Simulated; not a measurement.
Cohesive energy (eV/atom) of solids drawn from the class of elemental solids other than molecular ones, at two levels: LDA (plane waves, PAW), and PBEsol (plane waves, PAW).

| solid | LDA | PBEsol | shift (eV/atom) |
|---|---|---|---|
| bcc K | 1.02 | 0.93 | -0.09 |
| hcp Zr | 7.41 | 6.79 | -0.62 |
| fcc Ni | 6.09 | 5.47 | -0.62 |
| white tin (β-Sn) | 3.97 | 3.57 | -0.40 |
| hcp Mg | 1.77 | 1.71 | -0.06 |
| fcc Ca | 2.20 | 2.11 | -0.09 |
| fcc Au | 4.33 | 3.73 | -0.60 |
| grey tin (α-Sn) | 3.95 | 3.54 | -0.41 |
| fcc Pb | 3.77 | 3.35 | -0.42 |
| hcp Tl | 2.81 | 2.39 | -0.42 |

The shifts run from -0.62 eV/atom to -0.06 eV/atom, with a median of -0.42 eV/atom.

Over all 10 rows PBEsol is the larger in 0.

The program's runs of these crystals have no spin polarisation, but for fcc Ni.

Density-functional runs with spin start from parallel moments for fcc Ni.

Spin–orbit coupling is left out, also for the solids with elements from indium on (white tin (β-Sn), fcc Au, grey tin (α-Sn), fcc Pb, hcp Tl); its size isn't shown.

Free atoms are spin-polarised, in the lowest state found; at levels without +SOC their spin–orbit coupling is left out. Each level is taken at its own relaxed cell. The program's density-functional and Hartree–Fock values are scalar-relativistic unless marked +SOC, with PAW data made under PBE.
